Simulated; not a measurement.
# Antifluorite Mg2Sn

Computed with HSE06 (PAW).

Settings: plane-wave cutoff 520 eV, 8×8×8 k mesh, scalar-relativistic PAW data made under PBE.

Cell (relaxed at this level):

Mg₂Sn is taken in the cubic space group Fm-3m (No. 225), Pearson symbol cF12. Cell: a = b = c = 6.768 Å, α = β = γ = 90.00°. Mg on 8c is coordinated by 4 Sn at 2.931 Å and 6 Mg at 3.384 Å. Sn on 4a sees 8 Mg at 2.931 Å (cubic). (Neighbours: up to the widest gap in distance over summed covalent radii, below 1.35, at either atom.)
(The calculation used a cell of 3 atoms; values per cell refer to that cell.)

elastic constant C11: 85.9 GPa
elastic constant C12: 24.8 GPa
elastic constant C44: 38.3 GPa
Voigt–Reuss–Hill bulk modulus: 45.2 GPa
Voigt–Reuss–Hill shear modulus (Hill average): 35.0 GPa
Young modulus: 83.4 GPa
Poisson ratio: 0.192

Note: the run passed through a metallic state, so it can have ended on another state than the lowest.

Elastic constants are with the ions relaxed.

Spin–orbit coupling is not included.

Static lattice: no zero-point or thermal effects.

Computing time: around 90 core-minutes (rough).
